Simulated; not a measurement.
System: C2H10Si2 (charge 0, singlet). 
Structure (B3LYP-D3(BJ)/def2-TZVP minimum search):
SMILES: C[SiH](C)[SiH3]
```xyz
14

C     -1.3398     1.3758    -0.7059
Si    -0.5656    -0.0053     0.3121
C     -1.1060    -1.6886    -0.3340
Si     1.7746     0.1666     0.2569
H     -2.4300     1.3125    -0.6780
H     -1.0258     1.3122    -1.7499
H     -1.0498     2.3574    -0.3272
H     -1.0044     0.1331     1.7279
H     -0.7861    -1.8289    -1.3687
H     -0.6795    -2.4973     0.2620
H     -2.1937    -1.7842    -0.3022
H      2.2326     1.4797     0.7792
H      2.2712     0.0351    -1.1384
H      2.4142    -0.9010     1.0681
```


Property: enthalpy of formation at 298 K (from the atomisation energy, B3LYP-D3(BJ)/def2-TZVP harmonic zero-point and thermal terms from the program, and the atoms' enthalpies of formation in the G2/97 table, which holds older values for B and Si; no spin-orbit terms, and no core term in the frozen-core levels), in kJ/mol. Valence correlation only, unless marked. Open shells are spin-unrestricted. No spin-orbit coupling. Non-relativistic. The coupled-cluster limit lacks core correlation, which all-electron functionals hold. CBS(X,Y): correlation extrapolated as X^-3; Hartree-Fock from the larger set.

```csv
level,program,enthalpy of formation at 298 K (kJ/mol),minus last row
SVWN5/def2-TZVPD,unnamed code,-560.7,-505.2
revPBE-D3(BJ)/def2-TZVPD,unnamed code + dftd3,30.4,85.9
BHLYP/def2-TZVPD,unnamed code,42.4,97.9
r2SCAN0-D4/def2-TZVPD,unnamed code + dftd4,-27.8,27.7
SCS-MP2/STO-3G,unnamed code,-672.2,-616.7
SCS-MP2/6-31G,unnamed code,750.9,806.4
"CCSD(T)/CBS(aug-cc-pV(T+d)Z,aug-cc-pV(Q+d)Z)",unnamed code,-55.5,0.0
```
